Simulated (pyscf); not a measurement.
## Addition across a multiple bond or ene-type step: `[CH2]=[Si][CH3]` [doublet] + `[CH4]` → `[CH3][Si]([CH3])[CH3]` [doublet]

Gas phase, doublet surface, charge 0. Bonds broken: H4–C10. Bonds formed: C1–H4, Si2–C10. PySCF, gas phase, ωB97X-D3(BJ)/def2-SVP geometries.

Transition state (Å):

```xyz
13

C     -1.8542     0.4475     0.1132
Si    -0.9059     0.0198    -1.4514
C      0.4259    -1.0937    -0.6552
H     -1.0406     1.1121     0.8263
H     -2.0940    -0.3944     0.7854
H     -2.7220     1.1159     0.0078
H      1.0809    -0.4448    -0.0412
H      1.0634    -1.6065    -1.3917
H     -0.0053    -1.8435     0.0316
C     -0.2241     1.8392     1.7819
H     -0.9516     2.4027     2.3767
H      0.2993     1.0448     2.3265
H      0.4166     2.4549     1.1390
```

One imaginary mode, 1473i cm⁻¹; descent along it reached the two sides named.

```
bond     change  reactant side (Å)  saddle  product side
-------  ------  -----------------  ------  ------------
H4–C10   breaks              1.100   1.452           3.2
C1–H4     forms                3.2   1.270         1.106
Si2–C10   forms                3.9     3.8         1.913
```

Electronic energies relative to the separated reactants (eV):

```
level                   barrier  reaction energy  reverse barrier
----------------------  -------  ---------------  ---------------
ωB97X-D3(BJ)/def2-TZVP     1.13            -2.35             3.48
PBE/def2-TZVP              1.04            -2.01             3.05
r²SCAN/def2-TZVP           1.12            -2.14             3.25
B3LYP-D3(BJ)/def2-TZVP     1.05            -2.08             3.13
PBE0-D3(BJ)/def2-TZVP      1.07            -2.27             3.34
M06-2X/def2-TZVP           1.23            -2.15             3.38
ωB97M-D3(BJ)/def2-TZVP     1.11            -2.16             3.27
HF/def2-TZVP               1.46            -1.98             3.44
```

With ωB97M-D3(BJ)/def2-TZVP energies and thermal terms (ideal gas, 1 atm, RRHO with modes under 100 cm⁻¹ raised to 100, one conformer, R ln 2 for chiral ones without a mode under 150 cm⁻¹), in eV:

| T (K) | ΔH‡ | ΔG‡ | ΔH | ΔG |
|---|---|---|---|---|
| 298 | 0.96 | 1.33 | -2.08 | -1.62 |
| 600 | 1.00 | 1.69 | -2.05 | -1.17 |
| 900 | 1.05 | 2.03 | -2.01 | -0.74 |
| 1200 | 1.10 | 2.35 | -1.96 | -0.33 |

This saddle turned up in a search for another step; its sides and bond changes are read from the two ends of the descent. [H₂C=Si–CH₃]• lies 0.38 eV over its isomer H₂C=CH–SiH₂• (electronic energy, ωB97M-D3(BJ)/def2-TZVP). One saddle was located; it need not be the lowest between these sides.
